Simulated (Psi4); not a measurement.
N₂O, singlet, at a GFN2-xTB geometry. Base run: Psi4 with TPSS/STO-3G.

Geometry (Å):
```xyz
3

N      0.0000     0.0000    -1.1722
N      0.0000     0.0000    -0.0665
O      0.0000     0.0000     1.0839
```
All else is at Psi4's defaults (density fitting).
Base energy -182.17654 Eh.

The base run was repeated with changes; each row names its change, and settings that it needs were set with it.

| change | ΔE vs base (eV) | <S^2> | SCF cycles | dipole (D) | outcome |
|---|---|---|---|---|---|
| base | 0.00 | 0.000 | 8 | 0.75 | converged |
| charge = 2; multiplicity = 1 | - | - | - | - | not converged |
| charge = -1; multiplicity = 2 | 7.72 | 0.751 | 9 | - | converged |
| charge = 1; multiplicity = 2 | 11.39 | 0.759 | 10 | - | converged |
| charge = 1; multiplicity = 4 | 17.29 | 3.761 | 9 | - | converged |
| charge = 0; multiplicity = 3 | 5.94 | 2.001 | 16 | 1.32 | converged |
| charge = 0; multiplicity = 5 | 12.19 | 6.005 | 8 | 1.84 | converged |
| reference = unrestricted | 0.00 | 0.000 | 8 | 0.75 | converged |

Open shells are given as the SCF converged; they aren't shown to be the lowest states, and a large step between rows can be another state.

All states are at the same geometry, so the differences are vertical. Another spin state of an ion may lie lower. Anions depend strongly on diffuse functions, and one that lies above the neutral species isn't bound at this level. A row whose <S^2> is well above S(S+1) is a mixture of spin states.
